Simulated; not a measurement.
Pulling on the S1–H2 bond and 1 like it together in H2S (SMILES S) (multiplicity 1 held, fragments rigid). Energies count from the point at 1.343 Å.
Geometry at that point (charge 0, multiplicity 1):
```xyz
3

S      0.000     0.103     0.000
H     -0.967    -0.828     0.000
H      0.973    -0.821     0.000
```

Restricted levels (R-, RO-) in cc, def2 and unpolarised 6-31G sets keep to the state of the molecule at rest. U- levels take the lowest unrestricted solution at each point, which mixes spins at long bonds. Levels need not reach the same state.

Frozen-core correlation.

Programs: an electronic-structure code (Gaussian basis) for Hartree–Fock, density functionals and correlated methods.

Energies in kJ/mol.

```json
[
 {"R (Å)": "1.074", "R-SCS-MP2/cc-pV(D+d)Z": "322", "U-CCSD/cc-pV(D+d)Z": "323", "R-CCSD(T)/cc-pV(D+d)Z": "324", "U-CCSD(T)/cc-pV(D+d)Z": "324"},
 {"R (Å)": "1.208", "R-SCS-MP2/cc-pV(D+d)Z": "63", "U-CCSD/cc-pV(D+d)Z": "64", "R-CCSD(T)/cc-pV(D+d)Z": "65", "U-CCSD(T)/cc-pV(D+d)Z": "65"},
 {"R (Å)": "1.343", "R-SCS-MP2/cc-pV(D+d)Z": "0", "U-CCSD/cc-pV(D+d)Z": "0", "R-CCSD(T)/cc-pV(D+d)Z": "0", "U-CCSD(T)/cc-pV(D+d)Z": "0"},
 {"R (Å)": "1.477", "R-SCS-MP2/cc-pV(D+d)Z": "38", "U-CCSD/cc-pV(D+d)Z": "36", "R-CCSD(T)/cc-pV(D+d)Z": "35", "U-CCSD(T)/cc-pV(D+d)Z": "35"},
 {"R (Å)": "1.611", "R-SCS-MP2/cc-pV(D+d)Z": "125", "U-CCSD/cc-pV(D+d)Z": "119", "R-CCSD(T)/cc-pV(D+d)Z": "116", "U-CCSD(T)/cc-pV(D+d)Z": "116"},
 {"R (Å)": "1.813", "R-SCS-MP2/cc-pV(D+d)Z": "286", "U-CCSD/cc-pV(D+d)Z": "273", "R-CCSD(T)/cc-pV(D+d)Z": "265", "U-CCSD(T)/cc-pV(D+d)Z": "266"},
 {"R (Å)": "2.014", "R-SCS-MP2/cc-pV(D+d)Z": "446", "U-CCSD/cc-pV(D+d)Z": "429", "R-CCSD(T)/cc-pV(D+d)Z": "405", "U-CCSD(T)/cc-pV(D+d)Z": "416"},
 {"R (Å)": "2.350", "R-SCS-MP2/cc-pV(D+d)Z": "664", "U-CCSD/cc-pV(D+d)Z": "610", "R-CCSD(T)/cc-pV(D+d)Z": "573", "U-CCSD(T)/cc-pV(D+d)Z": "601"},
 {"R (Å)": "2.685", "R-SCS-MP2/cc-pV(D+d)Z": "805", "U-CCSD/cc-pV(D+d)Z": "676", "R-CCSD(T)/cc-pV(D+d)Z": "645", "U-CCSD(T)/cc-pV(D+d)Z": "678"},
 {"R (Å)": "3.088", "R-SCS-MP2/cc-pV(D+d)Z": "883", "U-CCSD/cc-pV(D+d)Z": "695", "R-CCSD(T)/cc-pV(D+d)Z": "628", "U-CCSD(T)/cc-pV(D+d)Z": "700"},
 {"R (Å)": "3.625", "R-SCS-MP2/cc-pV(D+d)Z": "853", "U-CCSD/cc-pV(D+d)Z": "700", "R-CCSD(T)/cc-pV(D+d)Z": "562", "U-CCSD(T)/cc-pV(D+d)Z": "706"},
 {"R (Å)": "4.296", "R-SCS-MP2/cc-pV(D+d)Z": "676", "U-CCSD/cc-pV(D+d)Z": "701", "R-CCSD(T)/cc-pV(D+d)Z": "508", "U-CCSD(T)/cc-pV(D+d)Z": "707"}
]
```

Doubts at one or more of the structures used: a restricted determinant that unrestricted orbitals would lower (R-SCS-MP2/cc-pV(D+d)Z, R-CCSD(T)/cc-pV(D+d)Z); a spin-contaminated determinant (U-CCSD/cc-pV(D+d)Z, U-CCSD(T)/cc-pV(D+d)Z); T1 above 0.05 (U-CCSD/cc-pV(D+d)Z, R-CCSD(T)/cc-pV(D+d)Z, U-CCSD(T)/cc-pV(D+d)Z); the program's own flag: large difference (U-CCSD/cc-pV(D+d)Z, U-CCSD(T)/cc-pV(D+d)Z); other coupled-cluster roots lie near (R-CCSD(T)/cc-pV(D+d)Z).

The program is an electronic-structure code.
